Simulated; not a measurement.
# H3SSi: composite energy at a relaxed geometry

A script is to give a composite energy at a relaxed geometry; the system is H3SSi. SMILES: [SiH3][S].

Program: an electronic-structure code through its Python package. The levels of theory stand in the script. These are calculated values, not measurements.

### 1 The system

Bond lengths: Si1–S2 2.066 Å, Si1–H3 1.490 Å, Si1–H4 1.473 Å, Si1–H5 1.529 Å. Angles: S2–Si1–H3 113.6°, S2–Si1–H4 109.1°, S2–Si1–H5 110.1°, H3–Si1–H4 110.5°, H3–Si1–H5 107.1°, H4–Si1–H5 106.1°.

No structure file is read: the coordinates are typed or built in the script.

### 2 The code

The input, composite_h3ssi.py:

```python
"""A composite energy for H3SSi: DFT geometry, MP2 basis limit, coupled-cluster correction."""

import itertools
import warnings

import dft as az
from ase.data import atomic_numbers, covalent_radii
import numpy as np

BASIS = "def2-SVP"
FUNCTIONAL = "r2SCAN"


def main() -> None:
    warnings.simplefilter("ignore", az.DeckWarning)

    system = (
        az.Crystal.molecule()
        .atom("Si", (-0.0867, -0.0281, -0.0081))
        .atom("S", (1.9366, -0.3612, 0.2477))
        .atom("H", (-0.9333, -0.6644, 1.0401))
        .atom("H", (-0.4868, -0.4926, -1.3477))
        .atom("H", (-0.38, 1.4726, 0.0266))
    )

    setup = (
        system.calculation()
        .basis(gaussian=BASIS)  # the orbital basis, by name
        .functional(FUNCTIONAL)
        .spin("collinear", total=1)  # spin-polarised run
        .scf(lower_state_search="light")
    )
    symbols = [site.symbol for site in system.cartesian_sites]
    start = np.array([site.position_ang for site in system.cartesian_sites], dtype=float)
    report = setup.relax(force_tolerance=0.01).run(threads=1).report
    end = np.array(report["positions_ang"])
    # pairs closer than 1.2 times the sum of covalent radii, before or after
    radius = [covalent_radii[atomic_numbers[s]] for s in symbols]
    span = lambda where, i, j: np.linalg.norm(where[i] - where[j])
    bonded = [(i, j) for i, j in itertools.combinations(range(len(symbols)), 2) if min(span(start, i, j), span(end, i, j)) < 1.2 * (radius[i] + radius[j])]
    print("pair        before    after (A)")
    for i, j in bonded:
        print(f"{symbols[i]}{i}-{symbols[j]}{j}".ljust(10), f"{span(start, i, j):8.4f} {span(end, i, j):8.4f}")

    minimum = az.Crystal.molecule()
    for symbol, place in zip(symbols, end):
        minimum = minimum.atom(symbol, place.tolist())
    at_minimum = minimum.calculation().spin("collinear", total=1)
    # MP2 extrapolated to the basis limit, plus the small-basis difference CCSD(T) - MP2
    level = lambda method, basis: at_minimum.basis(gaussian=basis).correlation(method).run(threads=1).report
    small, large, cluster = level("mp2", "cc-pVDZ"), level("mp2", "cc-pVTZ"), level("ccsd_t", "cc-pVDZ")
    corr = lambda each: (each["free_energy_ev"] - each["reference_energy_ev"]) / 27.211386246
    mp2_limit = (27 * corr(large) - 8 * corr(small)) / 19
    pieces = {"HF / cc-pVTZ": large["reference_energy_ev"] / 27.211386246, "MP2 correlation, DZ-TZ limit": mp2_limit, "CCSD(T) - MP2 / cc-pVDZ": corr(cluster) - corr(small)}
    for name, value in pieces.items():
        print(f"{name:32s} {value:14.6f} Ha")
    print(f"{'sum':32s} {sum(pieces.values()):14.6f} Ha")
    print("T1 diagnostic", round(cluster["correlation"]["coupled_cluster"]["t1_diagnostic"], 4))


if __name__ == "__main__":
    main()
```

### 3 The calls as engine input

The engine receives this input (first run):

```yaml
crystal:
  periodic: [false, false, false]
  atoms:
    - { symbol: Si, position_ang: [-0.0867, -0.0281, -0.0081] }
    - { symbol: S, position_ang: [1.9366, -0.3612, 0.2477] }
    - { symbol: H, position_ang: [-0.9333, -0.6644, 1.0401] }
    - { symbol: H, position_ang: [-0.4868, -0.4926, -1.3477] }
    - { symbol: H, position_ang: [-0.38, 1.4726, 0.0266] }
basis:
  gaussian:
    orbitals: def2-SVP
hamiltonian:
  xc: r2scan
magnetization:
  spin_polarized: true
  initial_magnetization: 1.0
scf:
  lower_state_search: light
relax:
  f_tol: 0.01
```

### 4 The run

Launch:

```bash
$ python composite_h3ssi.py
```

Standard output:

```text
pair        before    after (A)
Si0-S1       2.0664   2.1294
Si0-H2       1.4901   1.4930
Si0-H3       1.4732   1.4930
Si0-H4       1.5295   1.4986
HF / cc-pVTZ                        -688.239225 Ha
MP2 correlation, DZ-TZ limit          -0.297469 Ha
CCSD(T) - MP2 / cc-pVDZ               -0.046360 Ha
sum                                 -688.583054 Ha
T1 diagnostic 0.0132
```

Run time: 2.5 min. Hardware: 1 thread of Arm Neoverse V1, shared host; peak memory 0.26 GiB.

A comment line of the script is reworded here; the code is as run.

### 5 The relaxation of run 0, step by step

Step by step:

| step | E - E(step 1) (eV) | largest force component (eV/Å) |
| --- | --- | --- |
| 1 | 0.0000 | 1.1018 |
| 2 | -0.0527 | 0.2483 |
| 3 | -0.0558 | 0.0300 |
| 4 | -0.0562 | 0.0520 |
| 5 | 0.0369 | 0.7290 |
| 6 | -0.0569 | 0.0637 |
| 7 | -0.0597 | 0.1002 |
| 8 | -0.0574 | 0.2493 |
| 9 | -0.0614 | 0.0408 |
| 10 | -0.0614 | 0.0118 |
| 11 | -0.0614 | 0.0136 |
| 12 | -0.0614 | 0.0006 |

Step 1 is the start. Steps 5, 8 were tried and not accepted.

Before: Bond lengths: Si1–S2 2.066 Å, Si1–H3 1.490 Å, Si1–H4 1.473 Å, Si1–H5 1.529 Å. Angles: S2–Si1–H3 113.6°, S2–Si1–H4 109.1°, S2–Si1–H5 110.1°, H3–Si1–H4 110.5°, H3–Si1–H5 107.1°, H4–Si1–H5 106.1°.

After: Bond lengths: Si1–S2 2.129 Å, Si1–H3 1.493 Å, Si1–H4 1.493 Å, Si1–H5 1.499 Å. Angles: S2–Si1–H3 112.9°, S2–Si1–H4 113.0°, S2–Si1–H5 103.4°, H3–Si1–H4 109.2°, H3–Si1–H5 109.0°, H4–Si1–H5 109.1°.

Run 0 is this relaxation; the runs after it count from 1.

### 6 The runs side by side

The 3 runs, in the order started:

| run | basis | method | energy (eV) | <S²> | iterations in all | CPU time (s) |
| --- | --- | --- | --- | --- | --- | --- |
| 1 | cc-pVDZ | mp2 | -18732.7123 | 0.76 | 45 | 1.1 |
| 2 | cc-pVTZ | mp2 | -18735.3183 | 0.76 | 45 | 4.3 |
| 3 | cc-pVDZ | ccsd_t | -18733.9738 | 0.76 | 129 | 5.8 |

### 7 Outcome

```
        quantity           value
   T1 diagnostic          0.0132
composite energy  -688.583054 Ha
   runs compared               3
```

**Reading.** A T1 diagnostic under about 0.02 supports a single-reference treatment, as here. Run 0: After 9 moves the largest shift is 0.089 Å, of atom 5 (H). What to keep in mind:
- The sum leaves out core correlation, relativity, the Hartree-Fock basis error and zero-point energy; a DZ-TZ extrapolation is rough.
- The species is open-shell (spin multiplicity 2).
- Inner cores stay frozen, so this is valence correlation.
- For Al to Cl the sets with a tight d function, cc-pV(X+d)Z, are usual.
- An extrapolation from small basis sets is rough.
